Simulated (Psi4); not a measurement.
# PBE/cc-pVDZ (sweep point 1) run of OH− (hydroxide)

What is the vertical ionisation energy of OH− (hydroxide) at PBE/cc-pVDZ (sweep point 1)? 

The calculation is run with Psi4 1.11.

## (1) The structure to begin with

OH− has 2 atoms, charge -1, and is taken as a singlet. As SMILES, `[OH-]`. Geometry: relaxed at PBE0-D4/def2-TZVPD.

Bond lengths: O1–H2 0.964 Å.

## (2) The energy at PBE/cc-pVDZ (sweep point 1)

Input file input.dat:

```
memory 1600 mb

molecule {
  -1 1
  O      0.411800    -0.131800     0.212500
  H     -0.411800     0.131800    -0.212500
  units angstrom
  symmetry c1
}

set {
  basis cc-pVDZ
  reference rks
  puream true
  scf_type pk
  dft_radial_points 99
  dft_spherical_points 590
}

energy('pbe')
```

On the command line:

```console
psi4 -n 1 input.dat output.dat
```

output.dat:

```text
[...]
  Running in c1 symmetry.
[...]
  Nuclear repulsion =    4.393567039872164
[...]
  Multiplicity = 1
[...]
  Nalpha       = 5
  Nbeta        = 5
[...]
    Number of basis functions: 19
[...]
   @RKS iter   1:   -75.31526085934672    2.27210e-02   4.82560e-02 DIIS/ADIIS
[...]
   @RKS iter   8:   -75.63283699792419   -1.46248e-09   4.62210e-07 DIIS
[...]
    Orbital Energies [Eh]
    ---------------------
    Doubly Occupied:
       1A    -18.258086     2A     -0.384526     3A      0.078210
       4A      0.232781     5A      0.232781
[...]
  @RKS Final Energy:   -75.63283699792419
   => Energetics <=
    Nuclear Repulsion Energy =              4.3935670398721642
    One-Electron Energy =                -117.2908222362185313
    Two-Electron Energy =                  46.4654479585463278
    DFT Exchange-Correlation Energy =      -9.2010297601241540
    Empirical Dispersion Energy =           0.0000000000000000
    VV10 Nonlocal Energy =                  0.0000000000000000
    Total Energy =                        -75.6328369979241870
[...]
 Multipole Moments:
 ------------------------------------------------------------------------------------
     Multipole            Electronic (a.u.)      Nuclear  (a.u.)        Total (a.u.)
 ------------------------------------------------------------------------------------
 L = 1.  Multiply by 2.5417464519 to convert [e a0] to [Debye]
 Dipole X            :          0.0000000           -0.0000000            0.0000000
 Dipole Y            :          0.0000000           -0.0000000            0.0000000
 Dipole Z            :          0.5069140           -0.8494811           -0.3425671
 Magnitude           :                                                    0.3425671
[...]
```

It took 2.8 s on 1 thread of Intel Xeon 6975P-C (Granite Rapids), shared host; peak memory 0.28 GiB.

## (3) Doublet neutral OH at the same level

Input file input.in:

```
memory 1600 mb

molecule {
  0 2
  O      0.411800    -0.131800     0.212500
  H     -0.411800     0.131800    -0.212500
  symmetry c1
}

set basis cc-pVDZ
set reference uks
set puream true
set scf_type pk
set dft_radial_points 99
set dft_spherical_points 590
set maxiter 150

result, w = energy("pbe", return_wfn=True)
```

On the command line:

```console
psi4 -i input.in -o input.out -n 1
```

input.out:

```text
[...]
  Running in c1 symmetry.
[...]
  Nuclear repulsion =    4.393567039872164
[...]
  Multiplicity = 2
[...]
  Nalpha       = 5
  Nbeta        = 4
[...]
    Number of basis functions: 19
[...]
   @UKS iter   1:   -75.59269461462868   -2.54713e-01   1.91248e-02 ADIIS/DIIS
[...]
   @UKS iter   7:   -75.64461362257224   -1.14546e-08   7.74371e-07 DIIS
[...]
   @S^2 Observed:                7.514610522E-01
[...]
    Orbital Energies [Eh]
    ---------------------
    Alpha Occupied:
       1A    -18.810749     2A     -0.908927     3A     -0.398819
       4A     -0.333485     5A     -0.256607
    Alpha Virtual:
       6A      0.039594     7A      0.518856     8A      0.795152
       9A      0.845842    10A      0.856091    11A      1.222693
      12A      1.242688    13A      1.326162    14A      1.999482
      15A      2.453930    16A      2.454797    17A      2.768054
      18A      2.824804    19A      3.495977
    Beta Occupied:
[...]
  @UKS Final Energy:   -75.64461362257224
   => Energetics <=
    Nuclear Repulsion Energy =              4.3935670398721642
    One-Electron Energy =                -112.8079975113583373
    Two-Electron Energy =                  41.6037897099400240
    DFT Exchange-Correlation Energy =      -8.8339728610260799
    Empirical Dispersion Energy =           0.0000000000000000
    VV10 Nonlocal Energy =                  0.0000000000000000
    Total Energy =                        -75.6446136225722370
[...]
 Multipole Moments:
 ------------------------------------------------------------------------------------
     Multipole            Electronic (a.u.)      Nuclear  (a.u.)        Total (a.u.)
 ------------------------------------------------------------------------------------
 L = 1.  Multiply by 2.5417464519 to convert [e a0] to [Debye]
 Dipole X            :          0.0000000           -0.0000000            0.0000000
 Dipole Y            :         -0.0000000           -0.0000000           -0.0000000
 Dipole Z            :          0.2115076           -0.8494811           -0.6379736
 Magnitude           :                                                    0.6379736
[...]
```

Wall time 3.9 s (1 thread of Intel Xeon 6975P-C (Granite Rapids), shared host); peak memory 0.28 GiB.

## (4) Summary of results

Level: PBE/cc-pVDZ (sweep point 1).

| quantity | value |
| --- | --- |
| singlet OH−: total energy | -75.63284 Eh |
| singlet OH−: HOMO energy | 6.33 eV |
| singlet OH−: LUMO energy | 9.85 eV |
| singlet OH−: HOMO–LUMO gap (to an unbound level, set by the basis) | 3.52 eV |
| doublet neutral OH: total energy | -75.64461 Eh |
| doublet neutral OH: dipole moment | 1.62 D |
| doublet neutral OH: HOMO energy (highest over α and β) | -6.33 eV |
| doublet neutral OH: LUMO energy (lowest over α and β) | -5.51 eV |
| doublet neutral OH: ⟨S²⟩ | 0.751 |
| vertical ionisation energy (to the doublet neutral) | -0.320 eV |

The species is unbound against losing an electron at this level, by 0.32 eV (−7.4 kcal/mol); missing correlation or diffuse functions can give that sign where the real anion is bound. The HOMO (singlet OH−) lies at positive energy, 6.33 eV, as semi-local functionals often give for anions; only total energies tell whether the electron is bound.
